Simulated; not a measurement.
Polycrystal shear modulus of zinc-blende CdS (metastable phase) at several levels of theory

No measured value is used here.

| level (code) | value (GPa) | cell (Å³/atom) |
|---|---|---|
| LDA | [?] | 23.85 |
| PBE | 17.5 | 26.02 |
| PBEsol | 17.6 | 24.69 |
| r²SCAN | 17.1 | 25.38 |

**Question.** Some entries are withheld; supply them.

**Answer.** 
- LDA, value (GPa): 18.6

Each level is taken at its own relaxed cell. Cutoffs differ between the levels. The program's density-functional and Hartree–Fock values are scalar-relativistic unless marked +SOC, with PAW data made under PBE.
